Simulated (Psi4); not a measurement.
CH₄S, charge -1, doublet, at the geometry of the source list (a state made from the parent by changing its charge; the spin is typed, not shown lowest) (a gas-phase anion, which may not be bound at this level). Base run: R2SCAN/6-31G** (Psi4).

Input for Psi4:
```
memory 2 GB

molecule {
-1 2
C    -0.50390000   -0.01360000    0.01140000
S     1.12520000    0.78930000   -0.10180000
H    -0.59580000   -0.52580000    0.96380000
H    -1.23950000    0.78140000   -0.05410000
H    -0.63110000   -0.70500000   -0.81550000
H     1.84520000   -0.32630000   -0.00380000
}

set {
  basis 6-31g**
  reference uks
}

energy('r2scan')
print_variables()
```

Each row names what was changed in the base input (with any setting that the change needs).

```
change                         ΔE vs base (eV)  <S^2>  SCF cycles
-----------------------------  ---------------  -----  ----------
base                                      0.00  0.752          10
charge = 0; multiplicity = 1             -3.17  0.000           8
charge = -1; multiplicity = 6            14.95  8.758          12
charge = -2; multiplicity = 1             9.77  0.000          10
charge = -1; multiplicity = 4             5.73  3.755           9
charge = 1; multiplicity = 2                 ?      ?           9
charge = 0; multiplicity = 3                 ?      ?          10
```

Task: Fill in the missing entries.

Result: 
- charge = 1; multiplicity = 2, ΔE vs base (eV): 6.13
- charge = 1; multiplicity = 2, <S^2>: 0.756
- charge = 0; multiplicity = 3, ΔE vs base (eV): 2.14
- charge = 0; multiplicity = 3, <S^2>: 2.005

Open shells are given as the SCF converged; they aren't shown to be the lowest states, and a large step between rows can be another state.

All states are at the same geometry, so the differences are vertical. Another spin state of an ion may lie lower. Anions depend strongly on diffuse functions, and one that lies above the neutral species isn't bound at this level. A row whose <S^2> is well above S(S+1) is a mixture of spin states.
